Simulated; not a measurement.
Consider the substitution at a C–C bond: `CCC#N` + `CCO` → `CCOC#N` + `CC`.

Gas-phase electronic energies from the program, PBE0-D4/def2-TZVP geometries. CBS: MP2 limit from def2 TZ/QZ plus the TZ coupled-cluster correction, frozen cores. This one scheme is used for every species. DFT in def2-TZVPP. B3LYP here is the variant with VWN-RPA as its local correlation; programs differ in this. HSE06 is defined as in plane-wave codes. Each species was taken in one conformer, which may not be the lowest.

```csv
level,ΔE (kcal/mol),difference from CCSD(T)/CBS
revPBE-D4,11.3,-3.9
CAM-B3LYP-D4,12.7,-2.5
ωB97X-V,13.1,-2.1
ωB97M-V,13.8,-1.4
B2PLYP,13.2,-2.0
r2SCAN,11.6,-3.6
B3LYP,12.4,-2.8
HSE06,12.8,-2.4
RPA@PBE/def2-TZVPP,13.6,-1.6
SCS-MP2/def2-QZVPP,15.2,0.0
CCSD(T)/CBS,15.2,0
```

Largest T1 diagnostic among the species: 0.013.

From r2SCAN to r2SCAN0 (25 % exact exchange), in def2-TZVPP and without D4, ΔE moves by +1.2 kcal/mol. At CCSD(T), def2-SVP lies −3.2 kcal/mol from the extrapolated value and def2-TZVPP −0.8 kcal/mol. Leaving LDA and LC-ωPBE aside and taking each functional with its dispersion term where it has one, the values, not all of them listed here, spread over 2.8 kcal/mol, from BLYP-D4 to PBE-QIDH.

CCSD(T)/CBS has its own doubt, a few kJ/mol and more with outer-core shells, so smaller differences from it don't rank the levels.

Wall-clock times of runs on species here (8 to 10 atoms): revPBE-D4/def2-TZVPP single point (4 runs), 0.6 to 1.8 s each on 2 to 4 threads; CCSD(T)/def2-QZVPP single point, 4.8 min on 2 threads. They ran on AMD EPYC 9R45 or Arm Neoverse V1 (where recorded). Some hosts were shared, so the times are rough. The program was a development build.
